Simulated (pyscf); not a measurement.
`[NH2][InH2]` + `[NH3]` -> `[NH2][NH2]` + `[InH3]`, a four-centre exchange (singlet surface; In–N, H–N broken, N–N, H–In formed). Structures and frequencies: ωB97X-D3(BJ)/def2-SVP in PySCF. Correlated levels are frozen-core, on RHF or UHF. ΔMP2 is the change of the MP2 total energy from the triple- to the quadruple-zeta basis. Energies in eV from the separated reactants.

Small-basis levels: PySCF, no dispersion term, spherical d functions. AM1 to PM7: differences of heats of formation from MOPAC. Cost: rough CPU time at the saddle relative to B3LYP/6-31G*+LANL2DZ, from one job on a shared machine, too noisy to rank the density functionals by cost.

```csv
level,barrier,reaction energy,cost
HF/6-31G*+LANL2DZ,6.14,+1.95,0.1
SVWN5/6-31G*+LANL2DZ,3.90,+1.95,1
PBE/6-31G*+LANL2DZ,4.10,+2.01,2
M06-2X/6-31G*+LANL2DZ,4.94,+2.08,3
PBE/def2-SVP,4.08,+1.79,4
B3LYP/def2-SVP,4.61,+1.78,2
PM3,4.20,+1.97,–
CCSD(T)/def2-TZVPP + ΔMP2(QZVPP),4.85,+2.17,–
```

Against the last row the barrier runs from -0.95 (SVWN5/6-31G*+LANL2DZ) to +1.30 eV (HF/6-31G*+LANL2DZ). CCSD(T)/def2-TZVPP + ΔMP2(QZVPP) has limits of its own. On the reactant side the descent ends in an adduct with a In–N contact (not fully relaxed), 0.86 eV under the separated species and 5.97 eV under the saddle at ωB97X-D3(BJ)/def2-TZVP. On the product side the descent ends in an adduct with a In–N contact, 0.99 eV under the separated species and 4.10 eV under the saddle at ωB97X-D3(BJ)/def2-TZVP. What is counted as broken (In–N) persists as a longer contact in the product adduct; parting that adduct is a step of its own. At ωB97X-D3(BJ) the barrier from the zero used here is 5.11 eV. This is the saddle that the search found; another between the same sides may lie lower. One closed-shell reference is unstable to symmetry breaking; treat the single-reference values with care. The CCSD(T) − MP2 part came from the unnamed code, without density fitting, on the same reference. The frozen core leaves the outer d or s,p core shells of the metals and heavy elements correlated in the MP2 and CC values, and def2-TZVPP describes them poorly, which can shift differences by a few kcal/mol. Elements past Kr carry the def2 core potentials, without spin-orbit coupling.
